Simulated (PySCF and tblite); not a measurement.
The numbers below are computed, except where a source is named.
C4H10O, numbered as in [CH3:1][CH2:2][CH2:3][CH2:4][OH:5].

Conformers came from 150 starts (ETKDG and KDG, MMFF94s, GFN2-xTB); geometries are GFN2-xTB. Weights use B3LYP-D3(BJ)/def2-TZVP (IEF-PCM, chloroform) energies plus GFN2-xTB zero-point and thermal terms (modes under about 100 cm⁻¹ blended into free rotors). Symmetry numbers and mirror images are counted. Conformers within 3 kcal/mol (GFN2-xTB free energy) were kept, 10 at most. Couplings: B3LYP/6-31G* with pcJ-1 on H (gas phase; spin-dipole term only for pairs with B, N, F, Si or P). Couplings are for ¹H; a prime marks the second kind of pair between the same two sets of atoms. H–H couplings come out 0.1 to 0.9 Hz lower than with pcJ-1 on all atoms. Programs: PySCF with density fitting and tblite.

Torsions listed: C1–C2–C3–C4, C2–C3–C4–O5, C3–C4–O5–H5. Of a mirror pair one member is shown.

```tsv
conformer	shape	weight %
1	180°, 178°, 57°	22.2
2	-176°, -69°, 59°	15.2
3	-178°, 66°, -179°	13.9
4	-176°, 61°, 55°	13.3
5	180°, 180°, 180°	11.7
```

Not shown: 5 more, 23.6 % in all.

(1) Give the couplings in each conformer and the averages at 298.15 K (pairs that fast motion interchanges averaged).

For its torsions the set is small; conformers may be missing.

## Answers

(1) 
```csv
coupling,pairs,1,2,3,4,5,average (Hz)
"²J(H1,H1)",3,-13.7,-13.7,-13.6,-13.6,-13.7,-13.7
"³J(H1,H2)",6,7.3,7.2,7.4,7.4,7.3,7.4
"²J(H2,H2)",1,-13.0,-12.1,-13.1,-13.6,-12.8,-13.2
"³J(H2,H3)",2,12.8,13.0,12.7,12.7,13.2,10.3
"³J(H2,H3′)",2,3.9,3.8,3.9,3.9,3.8,5.1
"²J(H3,H3)",1,-12.0,-13.9,-13.5,-14.0,-12.7,-13.2
"³J(H3,H4)",2,4.6,7.4,7.4,7.2,4.7,6.1
"³J(H3,H4′)",2,11.6,2.0,2.2,2.6,11.5,6.6
"²J(H4,H4)",1,-11.2,-11.9,-7.8,-11.6,-7.2,-10.5
"³J(H4,H5)",2,8.5,8.7,1.2,8.2,1.3,6.6
```

Timing: the calculation behind this (15 atoms in its input) took 6.3 min of wall time on one thread of Arm Neoverse V1. The host was shared with other jobs.
